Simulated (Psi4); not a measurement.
# MP2/6-311+G(d,p) (Cholesky decomposition, density fitting for correlation, cholesky tolerance 0.001, sweep point 6) run of NaNH2 (SMILES [NH2][Na])

Aim: a single-point energy of NaNH2. 

The calculation is run with Psi4 1.11.

12 further runs of the same task are left out: 12 set aside as unsound or not needed.

### 1 Starting point

NaNH2 has 4 atoms, charge 0, and is taken as a singlet. As SMILES, `[NH2][Na]`. The coordinates come from a PBE0-D4/def2-TZVP relaxation.

Bond lengths: N1–Na2 2.077 Å, N1–H3 1.014 Å, N1–H4 1.014 Å. Angles: Na2–N1–H3 126.9°, Na2–N1–H4 126.9°, H3–N1–H4 104.6°.

### 2 The energy at MP2/6-311+G(d,p) (Cholesky decomposition, density fitting for correlation, cholesky tolerance 0.001, sweep point 6)

job.dat

```
memory 1600 MB

molecule system {
  N     -0.35640235     0.09883268    -0.12509987
  Na     3.09121399    -0.37756728     1.68733646
  H     -1.93602441    -0.96224854     0.10676953
  H     -0.69390743     1.12703266    -1.70755653
  units bohr
  symmetry c1
}

set {
  basis 6-311+G**
  puream true
  scf_type cd
  num_frozen_docc 2
  cholesky_tolerance 0.001
}

e_tot, wfn = energy('mp2', return_wfn=True)
```

Started as:

```console
$ psi4 -i job.dat -o job.out -n 1
```

job.out:

```text
Psi4 1.11 release

   => Loading Basis Set <=

    Name: 6-311+G**
    Role: ORBITAL
    Keyword: BASIS

         ---------------------------------------------------------
                                   SCF
                              RHF Reference
                        1 Threads,   1525 MiB Core
         ---------------------------------------------------------

  ==> Geometry <==

    Molecular point group: c1
    Full point group: C1

    Geometry (in Bohr), charge = 0, multiplicity = 1:

       Center              X                  Y                   Z               Mass
    ------------   -----------------  -----------------  -----------------  -----------------
         N           -1.982331765860     0.281617226390    -1.033270807299    14.003074004430
         NA           1.465284574140    -0.194782733610     0.779165522701    22.989769282000
         H           -3.561953825860    -0.779463993610    -0.801401407299     1.007825032230
         H           -2.319836845860     1.309817206390    -2.615727467299     1.007825032230

  Running in c1 symmetry.

  Rotational constants: A =     12.77301  B =      0.37924  C =      0.36866 [cm^-1]
  Rotational constants: A = 382925.10028  B =  11369.41281  C =  11052.01532 [MHz]
  Nuclear repulsion =   31.404441875116397

  Charge       = 0
  Multiplicity = 1
  Electrons    = 20
  Nalpha       = 10
  Nbeta        = 10

  ==> Algorithm <==

  SCF Algorithm Type is CD.
  DIIS enabled.
  MOM disabled.
  Fractional occupation disabled.
  Guess Type is SAD.
  Energy threshold   = 1.00e-08
  Density threshold  = 1.00e-08
  Integral threshold = 1.00e-12

  ==> Primary Basis <==

  Basis Set: 6-311+G**
    Blend: 6-311+G**
    Number of shells: 32
    Number of basis functions: 64
    Number of Cartesian functions: 66
    Spherical Harmonics?: true
    Max angular momentum: 2

  ==> Integral Setup <==

  ==> CDJK: Cholesky-decomposed J/K Matrices <==

    J tasked:                     Yes
    K tasked:                     Yes
    wK tasked:                     No
    Integrals threads:              1
    Memory [MiB]:                1144
    Algorithm:                   Core
    Integral Cache:              NONE
    Schwarz Cutoff:             1E-12
    Cholesky tolerance:      1.00E-03
    No. Cholesky vectors:         188

  Minimum eigenvalue in the overlap matrix is 4.1641746845E-03.
  Reciprocal condition number of the overlap matrix is 6.5430851478E-04.
    Using symmetric orthogonalization.

  ==> Pre-Iterations <==

  SCF Guess: Superposition of Atomic Densities via on-the-fly atomic UHF (no occupation information).

   -------------------------
    Irrep   Nso     Nmo
   -------------------------
     A         64      64
   -------------------------
    Total      64      64
   -------------------------

  ==> Iterations <==

                        Total Energy        Delta E     RMS |[F,P]|

   @RHF iter SAD:  -216.67193282648614   -2.16672e+02   0.00000e+00
   @RHF iter   1:  -217.23530650975573   -5.63374e-01   1.06462e-02 ADIIS/DIIS
   @RHF iter   2:  -217.31959527070171   -8.42888e-02   8.32487e-03 ADIIS/DIIS
   @RHF iter   3:  -217.45114062912845   -1.31545e-01   5.45116e-04 ADIIS/DIIS
   @RHF iter   4:  -217.45202225746709   -8.81628e-04   1.22112e-04 ADIIS/DIIS
   @RHF iter   5:  -217.45207529107444   -5.30336e-05   3.40804e-05 DIIS
   @RHF iter   6:  -217.45207933814325   -4.04707e-06   7.12606e-06 DIIS
   @RHF iter   7:  -217.45207969189133   -3.53748e-07   2.59866e-06 DIIS
   @RHF iter   8:  -217.45207976677571   -7.48844e-08   8.77257e-07 DIIS
   @RHF iter   9:  -217.45207977583499   -9.05928e-09   1.31589e-07 DIIS
   @RHF iter  10:  -217.45207977600870   -1.73713e-10   2.03112e-08 DIIS
   @RHF iter  11:  -217.45207977601382   -5.11591e-12   4.84104e-09 DIIS
  Energy and wave function converged.

  ==> Post-Iterations <==

    Orbital Energies [Eh]
    ---------------------

    Doubly Occupied:

       1A    -40.460576     2A    -15.408209     3A     -2.770393
       4A     -1.498375     5A     -1.497958     6A     -1.496935
       7A     -0.964848     8A     -0.499065     9A     -0.370167
      10A     -0.257502

    Virtual:

      11A     -0.010156    12A      0.013670    13A      0.015240
      14A      0.019233    15A      0.030203    16A      0.046666
      17A      0.051356    18A      0.067510    19A      0.125328
      20A      0.134010    21A      0.142160    22A      0.203406
      23A      0.215567    24A      0.220010    25A      0.277011
      26A      0.354973    27A      0.361192    28A      0.366996
      29A      0.479185    30A      0.492380    31A      0.524581
      32A      0.534938    33A      0.542316    34A      0.602157
      35A      0.622775    36A      0.821212    37A      0.822484
      38A      0.884542    39A      1.097107    40A      1.127239
      41A      1.151639    42A      1.442772    43A      1.588723
      44A      1.792223    45A      1.893994    46A      2.038711
      47A      2.330899    48A      2.420225    49A      2.475457
      50A      2.805552    51A      2.858401    52A      2.905671
      53A      2.991565    54A      3.101609    55A      3.365281
      56A      3.596001    57A      4.451565    58A      4.855526
      59A      5.048605    60A      5.062228    61A      5.272537
      62A      5.281782    63A     37.108799    64A     98.685927

    Final Occupation by Irrep:
              A
    DOCC [    10 ]
    NA   [    10 ]
    NB   [    10 ]

  @RHF Final Energy:  -217.45207977601382

   => Energetics <=

    Nuclear Repulsion Energy =             31.4044418751163974
    One-Electron Energy =                -367.2649862401906944
    Two-Electron Energy =                 118.4084645890604719
    Total Energy =                       -217.4520797760138180

Computation Completed

Properties will be evaluated at   0.000000,   0.000000,   0.000000 [a0]

Properties computed using the SCF density matrix

 Multipole Moments:

 ------------------------------------------------------------------------------------
     Multipole            Electronic (a.u.)      Nuclear  (a.u.)        Total (a.u.)
 ------------------------------------------------------------------------------------

 L = 1.  Multiply by 2.5417464519 to convert [e a0] to [Debye]
 Dipole X            :          6.1009786           -3.6399827            2.4609959
 Dipole Y            :         -0.7558825            0.3590637           -0.3968188
 Dipole Z            :          3.3078056           -2.0792038            1.2286019
 Magnitude           :                                                    2.7791057

 ------------------------------------------------------------------------------------

	total time  =          1 seconds =       0.02 minutes

  //>>>>>>>>>>>>>>>>>>>>>>>>>>>>>>>>>>>//
  //               DFMP2               //
  //<<<<<<<<<<<<<<<<<<<<<<<<<<<<<<<<<<<//

   => Loading Basis Set <=

    Name: (6-311+G** AUX)
    Role: RIFIT
    Keyword: DF_BASIS_MP2

	 --------------------------------------------------------
	                          DF-MP2
	      2nd-Order Density-Fitted Moller-Plesset Theory
	              RMP2 Wavefunction,   1 Threads

	 --------------------------------------------------------

   => Auxiliary Basis Set <=

  Basis Set: (6-311+G** AUX)
    Blend: DEF2-QZVPP-RI + HEAVY-AUG-CC-PVTZ-RI
    Number of shells: 90
    Number of basis functions: 332
    Number of Cartesian functions: 420
    Spherical Harmonics?: true
    Max angular momentum: 4

	 --------------------------------------------------------
	                 NBF =    64, NAUX =   332
	 --------------------------------------------------------
	   CLASS    FOCC     OCC    AOCC    AVIR     VIR    FVIR
	   PAIRS       2      10       8      54      54       0
	 --------------------------------------------------------

	-----------------------------------------------------------
	 ==================> DF-MP2 Energies <====================
	-----------------------------------------------------------
	 Reference Energy          =    -217.4520797760138180 [Eh]
	 Singles Energy            =      -0.0000000000000000 [Eh]
	 Same-Spin Energy          =      -0.0845265564709282 [Eh]
	 Opposite-Spin Energy      =      -0.2429457429165589 [Eh]
	 Correlation Energy        =      -0.3274722993874871 [Eh]
	 Total Energy              =    -217.7795520754013125 [Eh]
	-----------------------------------------------------------
	 ================> DF-SCS-MP2 Energies <==================
	-----------------------------------------------------------
	 SCS Same-Spin Scale       =       0.3333333333333333 [-]
	 SCS Opposite-Spin Scale   =       1.2000000000000000 [-]
	 SCS Same-Spin Energy      =      -0.0281755188236427 [Eh]
	 SCS Opposite-Spin Energy  =      -0.2915348914998707 [Eh]
	 SCS Correlation Energy    =      -0.3197104103235134 [Eh]
	 SCS Total Energy          =    -217.7717901863373413 [Eh]
	-----------------------------------------------------------

	total time  =          0 seconds =       0.00 minutes

    Psi4 run time: 0:00:00.61
```

Wall time 1.2 s (1 thread of AMD EPYC 9R45 (Zen 5), shared host); peak memory 0.2 GiB.

### 3 Outcome

Level: MP2/6-311+G** (Cholesky decomposition, density fitting for correlation, cholesky tolerance 0.001, sweep point 6), 2 core orbitals frozen.

| quantity | value |
| --- | --- |
| total energy | -217.77955 Eh |
| HOMO energy (Hartree–Fock orbitals) | -7.01 eV |
| LUMO energy (Hartree–Fock orbitals) | -0.28 eV |
| HOMO–LUMO gap (Hartree–Fock orbitals) | 6.73 eV |
| correlation energy (2 core orbitals frozen) | -327.5 mEh |
